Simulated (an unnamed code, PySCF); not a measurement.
Stretching the N1–H2 bond in NH3 (SMILES N) (multiplicity 1 held, fragments rigid). Energies count from the point at 1.014 Å.
Geometry at that point (charge 0, multiplicity 1):
```
atom    x (Å)    y (Å)    z (Å)
----  -------  -------  -------
N      0.0004  -0.0009   0.1116
H     -0.5856  -0.7374  -0.2646
H     -0.3489   0.8782  -0.2523
H      0.9319  -0.1345  -0.2646
```

R- and RO- levels are restricted; in cc, def2 and unpolarised 6-31G sets they are followed outwards from rest. Unrestricted levels (U-) break spin symmetry where that is lower. Active spaces are followed from a long bond inwards. Levels need not reach the same state.

Correlated levels freeze the cores. Rows in 3-21G, 6-31G* carry no dispersion term and start afresh at each structure (6-31G* with six Cartesian d functions). MP2/6-31G* freezes PySCF's default core.

Programs: unnamed code; PySCF for 3-21G rows, 6-31G* rows. Each number belongs to the level named beside it.

| level | energy at R = 3.243 Å (kJ/mol) |
|---|---|
| R-HF/3-21G | 902.0 |
| R-PBE/cc-pVTZ | ___ |
| U-PBE/cc-pVTZ | 472.5 |
| U-B3LYP/cc-pVTZ | 470.3 |
| U-wB97X-V/cc-pVTZ | 475.7 |
| R-MP2/6-31G* | ___ |
| R-CCSDT/cc-pVTZ | 473.9 |
| SC-NEVPT2 on CASSCF(2,2)/cc-pVTZ | 470.5 |
| FIC-MRCISD+Q on CASSCF(2,2)/cc-pVTZ | 468.1 |

Problem. Some entries are withheld; supply them.

Solution. 
- R-PBE/cc-pVTZ, energy at R = 3.243 Å (kJ/mol): 608.6
- R-MP2/6-31G*, energy at R = 3.243 Å (kJ/mol): 566.0

Doubts at one or more of the structures used: a restricted determinant that unrestricted orbitals would lower (R-HF/3-21G, R-PBE/cc-pVTZ, R-MP2/6-31G*, R-CCSDT/cc-pVTZ); a spin-contaminated determinant (U-PBE/cc-pVTZ, U-B3LYP/cc-pVTZ, U-wB97X-V/cc-pVTZ); other coupled-cluster roots lie near (R-CCSDT/cc-pVTZ); T1 above 0.05 (R-CCSDT/cc-pVTZ).
